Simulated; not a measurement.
**Structure relaxation of Sc3Au**

Theory: DFT PBE, scalar-relativistic, plane waves, PAW. Cutoff 420 eV, Γ-centred k mesh, Gaussian smearing, no spin polarisation in the final step.

The start puts Sc3Au on the Cu3Au (L1_2) structure type (Pm-3m, No. 221), with Sc in place of Cu, at a guessed volume.

```yaml
crystal:
  lattice:
    - [4.20983, 0.00000, 0.00000]
    - [0.00000, 4.20983, 0.00000]
    - [0.00000, 0.00000, 4.20983]
  atoms:
    - { symbol: Sc, position: [0.00000, 0.50000, 0.50000] }
    - { symbol: Sc, position: [0.50000, 0.00000, 0.50000] }
    - { symbol: Sc, position: [0.50000, 0.50000, 0.00000] }
    - { symbol: Au, position: [0.00000, 0.00000, 0.00000] }
```

Cell and atoms relax at zero pressure; the relaxation can't lower the symmetry of the start. After a coarse first stage the cell is made exact in the group found at 0.06 Å.

Formation energies are uncorrected and refer to the elements' standard structures at the same level.

(1) Describe the relaxed structure.

(2) What are its volume, energy, density and gap?

## Answers

(1) It keeps Pm-3m (No. 221). The result has the Cu3Au (L1_2) structure. Conventional cell: a = 4.392 Å. Around Sc lie 4 Au at 3.11 Å and 8 Sc at 3.11 Å; Au is coordinated by 12 Sc at 3.11 Å.

```xyz
4
Lattice="4.3915 0.0000 0.0000 0.0000 4.3915 0.0000 0.0000 0.0000 4.3915" Properties=species:S:1:pos:R:3 pbc="T T T"
Sc    0.0000    2.1958    2.1958
Sc    2.1958    0.0000    2.1958
Sc    2.1958    2.1958    0.0000
Au    0.0000    0.0000    0.0000
```

(2) The volume per atom is 21.17 Å³, the density is 6.51 g/cm³ and the energy over the elements is -0.36 eV/atom. The gap on the 10×10×10 mesh is 0 eV (a metal).

The final run used a 10×10×10 mesh on its 4-atom cell and 0.10 eV smearing. For metals, differences of a few meV/atom aren't resolved. Spin–orbit coupling is left out. A structure relaxed within its symmetry needn't be a true minimum. The steps took roughly 50 core-seconds in all.

Cost: 3 runs of about 0.81 core-minutes in all, on Arm Neoverse V1 (shared hosts).